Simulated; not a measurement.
**What a trial cell of Ni3Pt relaxes into**

The calculation used an electronic-structure code, DFT PBE, scalar-relativistic, plane waves, PAW. Cutoff 420 eV, Γ-centred k mesh, Gaussian smearing, collinear spin, first started from parallel moments.

Ni3Pt was placed on the BiF3 (D0_3) structure type (Fm-3m, No. 225), with Pt in place of Bi, Ni in place of F, at a guessed volume.

```yaml
crystal:
  lattice:
    - [0.00000, 2.94237, 2.94237]
    - [2.94237, 0.00000, 2.94237]
    - [2.94237, 2.94237, 0.00000]
  atoms:
    - { symbol: Ni, position: [0.50000, 0.50000, 0.50000] }
    - { symbol: Ni, position: [0.25000, 0.25000, 0.25000] }
    - { symbol: Ni, position: [0.75000, 0.75000, 0.75000] }
    - { symbol: Pt, position: [0.00000, 0.00000, 0.00000] }
```

Steps on the 6×6×6 mesh (4 atoms). 3 of 4 steps are shown, and the free energy counts from the last. Trial steps that were taken back and renewals of the plane-wave basis can be among the rows.

| step | ΔF (meV/atom) | V (Å³/atom) | P (GPa) |
| --- | --- | --- | --- |
| 1 | 7.8 | 12.74 | -5.93 |
| 2 | -0.1 | 12.37 | -0.75 |
| 4 | 0.0 | 12.32 | 0.07 |

A final relaxation ran on a 14×14×14 mesh. The relaxed crystal, Fm-3m (No. 225):

```cif
data_structure
_symmetry_space_group_name_H-M 'Fm-3m'
_symmetry_Int_Tables_number 225
_cell_length_a 5.8201
_cell_length_b 5.8201
_cell_length_c 5.8201
_cell_angle_alpha 90.000
_cell_angle_beta 90.000
_cell_angle_gamma 90.000
_cell_volume 197.15
loop_
_atom_site_label
_atom_site_type_symbol
_atom_site_symmetry_multiplicity
_atom_site_Wyckoff_symbol
_atom_site_fract_x
_atom_site_fract_y
_atom_site_fract_z
_atom_site_occupancy
Ni1 Ni 4 b 0.50000 0.00000 0.00000 1
Ni2 Ni 8 c 0.25000 0.75000 0.75000 1
Pt1 Pt 4 a 0.00000 0.00000 0.00000 1
```

For Ni3Pt, the volume per atom is 12.32 Å³, the density is 12.50 g/cm³ and the energy over the elements is 0.05 eV/atom. The gap on the 14×14×14 mesh is 0 eV (a metal) and the net moment per atom is 0.50 μB. The largest site moment is 0.63 μB.

Energies over the elements count from the elements' standard structures at the same level, with no empirical corrections.

The final run used a 14×14×14 mesh on its 4-atom cell and 0.10 eV smearing. The k mesh leaves about 4 meV/atom of noise in metals. Spin–orbit coupling is left out.

Symmetry constrained the relaxation, so the result can be a saddle point.

Cost: 3 runs of about 1.9 core-minutes in all, on Arm Neoverse V1 (shared hosts).